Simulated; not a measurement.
in.yaml

```yaml
crystal:
  periodic: [false, false, false]
  atoms:
    - {symbol: Co, position_ang: [-0.000450, -0.040406, 0.326441]}
    - {symbol: O, position_ang: [-0.001283, 0.059794, -1.249685]}
    - {symbol: H, position_ang: [0.046681, 1.413363, 0.750052]}
basis:
  gaussian: {orbitals: STO-3G}
magnetization: {spin_polarized: false, initial_magnetization: 2}
correlation: {method: mp4, electrons: outside_noble_gas}
output: {forces: true}
```

```sh
$ dft run in.yaml --threads 1 --pin off --events-out ev --progress --plain --max-ram 2393MiB
```

Question: One thing in this input was set wrong on purpose, beside settings that are merely unusual. What is the gravest fault, and what does the program do?

Answer: A method name that the input doesn't accept. How the run ends: refused.
```
Error: YAML parse error: error: line 10 column 23: unknown variant `mp4`, expected one of mp2, rpa, ccsd, ccsd_t, bccd, bccd_t, ccsdt, ccsdt_q, ccsdt_q_b, ccsdtq, fci, sc_nevpt2, fic_nevpt4_sd, fic_mrcisd_q, fic_mrcisd_q_relaxed
  --> <input>:10:23
   |
 8 |   gaussian: {orbitals: STO-3G}
 9 | magnetization: {spin_polarized: false, initial_magnetization: 2}
10 | correlation: {method: mp4, electrons: outside_noble_gas}
   |                       ^ unknown variant `mp4`, expected one of mp2, rpa, ccsd, ccsd_t, bccd, bccd_t, ccsdt, ccsdt_q, ccsdt_q_b, ccsdtq, fci, sc_nevpt2, fic_nevpt4_sd, fic_mrcisd_q, fic_mrcisd_q_relaxed
11 | output: {forces: true}
   |
```

Time and hardware: the CCSD(T)/STO-3G run behind this (3 atoms in its input) lasted 0.03 s of wall time on one thread of Arm Neoverse V1. The host was shared, so the time is rough. The program was a development build.
